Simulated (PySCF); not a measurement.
Isomers of C3H5FS, one conformer each; single-point electronic energies without zero-point terms and without any empirical dispersion term.

Level: PBE0/pcSseg-1 in PySCF, non-relativistic, each on one gas-phase PBE0-D3(BJ)/def2-SVP geometry that isn't relaxed in the solvent. The solvent is an IEF-PCM continuum (Bondi radii, 1.10 Å for H, scaled by 1.2). The model holds no explicit solvent molecules, cavitation or dispersion.

```
             isomer  relative energy, gas (kJ/mol)  dipole (D)
    `C[C@@]1(SC1)F`                            0.0        2.33
`C[C@@H]1S[C@@H]1F`                            6.3        2.17
 `C[C@@H]1S[C@H]1F`                            6.9        2.44
         `CC(=S)CF`                           12.2        1.11
         `C=C(F)SC`                           37.8        1.14
```

Question: How do the relative energies look in chloroform (ε = 4.711)?

Answer: 
```tsv
isomer	relative energy, solvent (kJ/mol)	E(solvent) − E(gas) (kJ/mol)	dipole in solvent (D)
`C[C@@]1(SC1)F`	0.0	-11.5	2.86
`C[C@@H]1S[C@@H]1F`	6.9	-10.8	2.70
`C[C@@H]1S[C@H]1F`	6.9	-11.5	2.98
`CC(=S)CF`	11.0	-12.7	1.62
`C=C(F)SC`	40.1	-9.2	1.35
```

The order is unchanged, ties at the printed digit aside. Conformers: `[CH3:1][C:2](=[S:3])[CH2:4][F:5]` with C1–C2–C4–F5 -1°; `[CH2:1]=[C:2]([F:3])[S:4][CH3:5]` with C1–C2–S4–C5 -142°. `CC(=S)CF` gains most from the continuum, while `C[C@@H]1S[C@H]1F` has the largest gas-phase dipole. The gains span 3.5 kJ/mol, the gas-phase energies 37.8 kJ/mol.

Cost: 10 timed runs behind this (PBE0/pcSseg-1 NMR shielding; inputs of 10 atoms) took 6.9 to 22 s of wall time each (median 14 s), on one thread (processor not recorded).
